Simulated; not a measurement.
The input, for the program:

```yaml
crystal:
  periodic: [false, false, false]
  atoms:
    - {symbol: Ga, position_ang: [0.000000, -0.024568, -0.052888]}
    - {symbol: H, position_ang: [0.000000, 3.293849, -0.364334]}
    - {symbol: H, position_ang: [0.000000, 0.357954, 2.109196]}
    - {symbol: H, position_ang: [0.000000, -1.545241, -0.195609]}
    - {symbol: H, position_ang: [0.000000, -0.407090, 2.109196]}
basis:
  gaussian: {orbitals: cc-pVDZ}
total_charge: 1
hamiltonian: {pseudopotentials: {relativity: scalar}}
correlation: {active_space: {window: {electrons: 2, orbitals: 6}, fixed_orbitals: true, states: [{multiplicity: 1, weights: [1, 0.5]}], root: 0}}
output: {forces: true}
```

```sh
$ dft run in.yaml --threads 1 --pin off --events-out ev --progress --plain --max-ram 2393MiB
```

Output:

```
893 factors; integrals over basis functions are off by at most 2.4e-7 eV
mean field evaluation 1: about -52790.6441 eV, gradient 1.0e1 eV
mean field evaluation 2: about -52790.6521 eV, gradient 1.0e1 eV
mean field evaluation 4: about -52791.8081 eV, gradient 1.6e0 eV
mean field evaluation 8: about -52791.8381 eV, gradient 7.0e-2 eV
mean field -52791.83811562 eV, -1940.0642671561 hartree, gradient 1.1e-6 eV, S^2 0.000000; 0 other end points of the search recorded, 0 dependent functions left out
reference -52791.83811562 eV, -1940.0642671561 hartree; 17, 17 occupied and 30, 30 virtual orbitals, 893 factors
state -52794.11482477 eV, -1940.1479346740 hartree
state -52789.90455278 eV, -1939.9932100321 hartree
the calculation of the forces begins
Total energy: -52794.11482477 eV, -1940.1479346740 hartree
Relativity: scalar
Atom 0 at     0.000000    -0.024568    -0.052888 Å, force    -0.000000     1.161439    -0.369755 eV/Å
Atom 1 at     0.000000     3.293849    -0.364334 Å, force    -0.000000    -0.332898     0.016896 eV/Å
Atom 2 at     0.000000     0.357954     2.109196 Å, force     0.000000    -0.303842     0.106795 eV/Å
Atom 3 at     0.000000    -1.545241    -0.195609 Å, force     0.000000    -0.750429    -0.034356 eV/Å
Atom 4 at     0.000000    -0.407090     2.109196 Å, force     0.000000     0.225730     0.280421 eV/Å
Dipole moment:     0.000000     0.075440     0.204728 e Å
```

Forces (eV/Å):
```
Ga   0.000  1.161 -0.370
H    0.000 -0.333  0.017
H    0.000 -0.304  0.107
H    0.000 -0.750 -0.034
H    0.000  0.226  0.280
```

Ran on 1 thread of Arm Neoverse V1, shared host: 1.7 s wall, 0.19 GiB peak host memory.
